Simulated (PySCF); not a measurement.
# BNH3O (SMILES N[B]O) at U-r2SCAN/cc-pVTZ (max memory mb 1860)

What is the vertical ionisation energy of BNH3O at U-r2SCAN/cc-pVTZ (max memory mb 1860)? Input form: a Python script.

Program for the calculation: PySCF 2.14.0.

## Step 1: The molecule

The species is BNH3O (6 atoms), meant as a doublet with charge 0. SMILES: `N[B]O`. The shape is that of a PBE0-D4/def2-TZVP optimisation. This is one conformer, not always the lowest.

Bond lengths: N1–B2 1.390 Å, B2–O3 1.359 Å, N1–H4 1.002 Å, N1–H5 1.010 Å, O3–H6 0.958 Å. Angles: N1–B2–O3 122.6°, B2–N1–H4 122.8°, B2–N1–H5 122.6°, B2–O3–H6 113.3°, H4–N1–H5 114.6°.

## Step 2: The energy at U-r2SCAN/cc-pVTZ (max memory mb 1860)

Contents of run.py:

```python
# N[B]O
from pyscf import gto, dft

mol = gto.M(
    atom=[
    ('N', (-0.781300, 0.184600, -0.560400)),
    ('B', (0.032600, -0.490400, 0.341500)),
    ('O', (1.270200, -0.047100, 0.684600)),
    ('H', (-1.694900, -0.139800, -0.815500)),
    ('H', (-0.498900, 1.042700, -1.012000)),
    ('H', (1.714300, -0.614000, 1.315700)),
],
    max_memory=1860,
    charge=0,
    verbose=3,
    basis='cc-pvtz',
    spin=1,
)

calc0 = dft.UKS(mol)
calc0.xc = 'r2scan'
calc0.conv_tol = 1e-10
calc0.grids.level = 4
calc0.kernel()
if not calc0.converged:
    calc0 = calc0.newton().run(calc0.mo_coeff, calc0.mo_occ)

energy = calc0.e_tot
print('Final energy', energy)
```

The run is started by

```bash
$ OMP_NUM_THREADS=1 python run.py
```

Output:

```text
WARN: HOMO -0.169607110529203 >= LUMO -0.169607110529197

converged SCF energy = -156.631817153432  <S^2> = 0.75390422  2S+1 = 2.0039004
Final energy -156.6318171534323
```

Wall time 52 s (1 thread of AMD EPYC 7R43 (Zen 3), shared host); peak memory 0.84 GiB.

## Step 3: The singlet cation

Contents of start.xyz:

```xyz
6
BH3NO
N     -0.781300     0.184600    -0.560400
B      0.032600    -0.490400     0.341500
O      1.270200    -0.047100     0.684600
H     -1.694900    -0.139800    -0.815500
H     -0.498900     1.042700    -1.012000
H      1.714300    -0.614000     1.315700
```

Contents of calc.py:

```python
from pyscf import gto, dft

mol = gto.M(
    atom='start.xyz',
    max_memory=1860,
    basis='cc-pvtz',
    charge=1,
    verbose=4,
)

myscf = dft.RKS(mol)
myscf.xc = 'r2scan'
myscf.grids.level = 4
myscf.conv_tol = 1e-10
myscf.kernel()
if not myscf.converged:
    myscf = myscf.newton().run(myscf.mo_coeff, myscf.mo_occ)

e_final = myscf.e_tot
print('Final energy', e_final)
```

The run is started by

```bash
$ OMP_NUM_THREADS=1 python calc.py
```

Output:

```text
PySCF version 2.14.0

[... 79 lines left out ...]
converged SCF energy = -156.334348185698
Final energy -156.33434818569773
```

Run time: 27 s. Hardware: 1 thread of AMD EPYC 7R43 (Zen 3), shared host; peak memory 0.82 GiB.

## Step 4: Results

Level: U-r2SCAN/cc-pVTZ (max memory mb 1860).

```
                                          quantity          value
                       doublet BNH3O: total energy  -156.63182 Eh
                      doublet BNH3O: dipole moment         0.49 D
 doublet BNH3O: HOMO energy (highest over α and β)       -4.43 eV
  doublet BNH3O: LUMO energy (lowest over α and β)       -1.11 eV
                               doublet BNH3O: ⟨S²⟩          0.754
                      singlet cation: total energy  -156.33435 Eh
                       singlet cation: HOMO energy      -13.92 eV
                       singlet cation: LUMO energy      -11.07 eV
                     singlet cation: HOMO–LUMO gap        2.85 eV
vertical ionisation energy (to the singlet cation)       8.095 eV
```

In words: Removing an electron at fixed nuclei costs 8.09 eV (781 kJ/mol). Only the singlet of the ionised species was computed; a triplet could lie lower. Mulliken charges (singlet cation) run from -0.11 on N1 to +0.45 on B2.
